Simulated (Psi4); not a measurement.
# CHClF2 (difluorochloromethane): HSE06/6-311+G(d,p)

What is the vertical ionisation energy of CHClF2 (difluorochloromethane) at HSE06/6-311+G**? Input form: a Python script.

Program for the calculation: Psi4 1.11.

2 further runs of the same task are left out: 2 set aside as unsound or not needed.

## Step 1: The system as given

The species is CHClF2 (5 atoms), meant as a singlet with charge 0. As SMILES, `FC(F)Cl`. Geometry: relaxed at PBE0-D4/def2-TZVP.

Bond lengths: F1–C2 1.334 Å, C2–F3 1.334 Å, C2–Cl4 1.763 Å, C2–H5 1.090 Å. Angles: F1–C2–F3 108.3°, F1–C2–Cl4 109.7°, F3–C2–Cl4 109.7°, F1–C2–H5 110.0°, F3–C2–H5 110.0°, Cl4–C2–H5 109.0°.

## Step 2: Energy and forces at HSE06/6-311+G(d,p)

chclf2.xyz

```xyz
5
CHClF2
F      0.038900    -0.568100     1.222300
C      0.109400     0.023600     0.028300
F      0.844200    -0.745900    -0.776900
Cl    -1.511000     0.208900    -0.640800
H      0.568600     1.007800     0.125800
```

job.py

```python
import psi4

psi4.set_memory(1600000000)
psi4.set_num_threads(1)
psi4.set_output_file('psi4.out', False)

with open('chclf2.xyz') as f:
    atoms = ''.join(f.readlines()[2:])
molecule = psi4.geometry('0 1\n' + atoms + 'symmetry c1')

psi4.set_options({
    'basis': '6-311+G**',
    'puream': True,
    'e_convergence': 1e-09,
    'd_convergence': 1e-08,
    'scf_type': 'pk',
    'dft_radial_points': 99,
    'dft_spherical_points': 590,
})

energy_value = psi4.gradient('HSE06')
print('gradient / Eh bohr^-1')
print(energy_value.np.round(6))
```

Started as:

```sh
$ python job.py
```

psi4.out:

```text
[...]
  Running in c1 symmetry.
[...]
  Nuclear repulsion =  168.406744960820134
[...]
  Multiplicity = 1
[...]
  Nalpha       = 21
  Nbeta        = 21
[...]
    Number of basis functions: 102
[...]
   @RKS iter   1:  -698.27767352564831   -1.18470e-01   3.99974e-03 ADIIS/DIIS
[...]
   @RKS iter  11:  -698.32809528268638    4.54747e-13   5.06589e-09 DIIS
[...]
    Orbital Energies [Eh]
    ---------------------
    Doubly Occupied:
       1A   -101.742724     2A    -24.803612     3A    -24.803571
       4A    -10.447512     5A     -9.547489     6A     -7.282633
       7A     -7.272746     8A     -7.272614     9A     -1.327869
      10A     -1.262470    11A     -0.897103    12A     -0.718186
      13A     -0.606851    14A     -0.599480    15A     -0.561998
      16A     -0.470532    17A     -0.458802    18A     -0.445814
      19A     -0.390443    20A     -0.344056    21A     -0.342001
[...]
  @RKS Final Energy:  -698.32809528268638
   => Energetics <=
    Nuclear Repulsion Energy =            168.4067449608201343
    One-Electron Energy =               -1300.2415181245457916
    Two-Electron Energy =                 475.4898391748604354
    DFT Exchange-Correlation Energy =     -41.9831612938211762
    Empirical Dispersion Energy =           0.0000000000000000
    VV10 Nonlocal Energy =                  0.0000000000000000
    Total Energy =                       -698.3280952826863768
[...]
 Multipole Moments:
 ------------------------------------------------------------------------------------
     Multipole            Electronic (a.u.)      Nuclear  (a.u.)        Total (a.u.)
 ------------------------------------------------------------------------------------
 L = 1.  Multiply by 2.5417464519 to convert [e a0] to [Debye]
 Dipole X            :         -0.1453300            0.3419783            0.1966483
 Dipole Y            :         -1.0631932            1.6382840            0.5750908
 Dipole Z            :          0.0358136           -0.0079884            0.0278252
 Magnitude           :                                                    0.6084194
[...]
  -Total Gradient:
     Atom            X                  Y                   Z
    ------   -----------------  -----------------  -----------------
       1       -0.000036254378     0.001545545565    -0.003122716932
       2        0.000067860900    -0.004092955694     0.000323100462
       3       -0.002111257743     0.002030390372     0.001997300822
       4        0.002197265665    -0.000178282760     0.000906850339
       5       -0.000087590512     0.000697858493    -0.000092679292
[...]
```

Standard output:

```text
gradient / Eh bohr^-1
[[-3.600e-05  1.546e-03 -3.123e-03]
 [ 6.800e-05 -4.093e-03  3.230e-04]
 [-2.111e-03  2.030e-03  1.997e-03]
 [ 2.197e-03 -1.780e-04  9.070e-04]
 [-8.800e-05  6.980e-04 -9.300e-05]]
```

It took 38 s on 1 thread of Intel Xeon 6975P-C (Granite Rapids), shared host; peak memory 0.75 GiB.

## Step 3: The doublet cation at the same level

calc.py

```python
import psi4

psi4.set_memory('1600 MB')
psi4.set_num_threads(1)
psi4.core.set_output_file('run.log', False)

mol = psi4.geometry("""
1 2
F      0.038900    -0.568100     1.222300
C      0.109400     0.023600     0.028300
F      0.844200    -0.745900    -0.776900
Cl    -1.511000     0.208900    -0.640800
H      0.568600     1.007800     0.125800
units angstrom
symmetry c1
""")

options = {'basis': '6-311+G**', 'reference': 'uks', 'puream': True, 'e_convergence': 1e-09, 'd_convergence': 1e-08, 'scf_type': 'pk', 'dft_radial_points': 99, 'dft_spherical_points': 590, 'maxiter': 100}
psi4.set_options(options)

energy_value, wavefunction = psi4.gradient('hse06', return_wfn=True)
psi4.oeprop(wavefunction, 'LOWDIN_CHARGES', 'WIBERG_LOWDIN_INDICES', 'DIPOLE')
print('gradient / Eh bohr^-1')
print(energy_value.np.round(6))
print(f'energy = {wavefunction.energy():.10f} Eh')
```

Started as:

```sh
$ python calc.py
```

run.log:

```text
[...]
  Running in c1 symmetry.
[...]
  Nuclear repulsion =  168.406744960820134
[...]
  Multiplicity = 2
[...]
  Nalpha       = 21
  Nbeta        = 20
[...]
    Number of basis functions: 102
[...]
   @UKS iter   1:  -697.79139928500808    3.67804e-01   4.24854e-03 DIIS/ADIIS
[...]
   @UKS iter  15:  -697.86837072055039   -2.62617e-11   9.63848e-09 DIIS
[...]
   @S^2 Observed:                7.533106178E-01
[...]
    Orbital Energies [Eh]
    ---------------------
    Alpha Occupied:
       1A   -102.136003     2A    -25.045173     3A    -25.045138
       4A    -10.716807     5A     -9.935437     6A     -7.678304
       7A     -7.664374     8A     -7.654768     9A     -1.568885
      10A     -1.500346    11A     -1.250850    12A     -0.987051
      13A     -0.862651    14A     -0.842429    15A     -0.837973
      16A     -0.735486    17A     -0.713017    18A     -0.697521
      19A     -0.682201    20A     -0.659382    21A     -0.653368
    Alpha Virtual:
      22A     -0.295464    23A     -0.185439    24A     -0.176842
      25A     -0.147346    26A     -0.142549    27A     -0.102323
[...]
  @UKS Final Energy:  -697.86837072055039
   => Energetics <=
    Nuclear Repulsion Energy =            168.4067449608201343
    One-Electron Energy =               -1287.8839861446815576
    Two-Electron Energy =                 463.2971345005029207
    DFT Exchange-Correlation Energy =     -41.6882640371917503
    Empirical Dispersion Energy =           0.0000000000000000
    VV10 Nonlocal Energy =                  0.0000000000000000
    Total Energy =                       -697.8683707205502742
[...]
  -Total Gradient:
     Atom            X                  Y                   Z
    ------   -----------------  -----------------  -----------------
       1        0.003516840772    -0.015895427458     0.017010594738
       2       -0.043406946652     0.065730255579    -0.023386069467
       3        0.013251036574    -0.018023788420    -0.007187974390
       4        0.021971573365    -0.011147432679     0.009843176558
       5        0.004705624852    -0.020660624521     0.003735371212
[...]
 Multipole Moments:
 ------------------------------------------------------------------------------------
     Multipole            Electronic (a.u.)      Nuclear  (a.u.)        Total (a.u.)
 ------------------------------------------------------------------------------------
 L = 1.  Multiply by 2.5417464519 to convert [e a0] to [Debye]
 Dipole X            :         -1.1569217            0.3419783           -0.8149434
 Dipole Y            :         -0.4939319            1.6382840            1.1443521
 Dipole Z            :         -0.4222484           -0.0079884           -0.4302368
 Magnitude           :                                                    1.4692781
[...]
```

Standard output:

```text
gradient / Eh bohr^-1
[[ 0.003517 -0.015895  0.017011]
 [-0.043407  0.06573  -0.023386]
 [ 0.013251 -0.018024 -0.007188]
 [ 0.021972 -0.011147  0.009843]
 [ 0.004706 -0.020661  0.003735]]
energy = -697.8683707206 Eh
```

Wall time 56 s (1 thread of Intel Xeon 6975P-C (Granite Rapids), shared host); peak memory 0.75 GiB.

## Step 4: Summary of results

Level: HSE06/6-311+G**.

| quantity | value |
| --- | --- |
| singlet CHClF2: total energy | -698.32810 Eh |
| singlet CHClF2: dipole moment | 1.55 D |
| singlet CHClF2: HOMO energy | -9.31 eV |
| singlet CHClF2: LUMO energy | -0.31 eV |
| singlet CHClF2: HOMO–LUMO gap | 9.00 eV |
| singlet CHClF2: largest force on an atom | 0.211 eV/Å |
| doublet cation: total energy | -697.86837 Eh |
| doublet cation: HOMO energy (highest over α and β) | -17.58 eV |
| doublet cation: LUMO energy (lowest over α and β) | -15.64 eV |
| doublet cation: ⟨S²⟩ | 0.753 |
| doublet cation: largest force on an atom | 4.225 eV/Å |
| vertical ionisation energy (to the doublet cation) | 12.510 eV |

**Reading.** Removing an electron at fixed nuclei costs 12.51 eV (1207 kJ/mol). The negative HOMO energy of the first species, 9.31 eV, lies 3.20 eV below that difference.
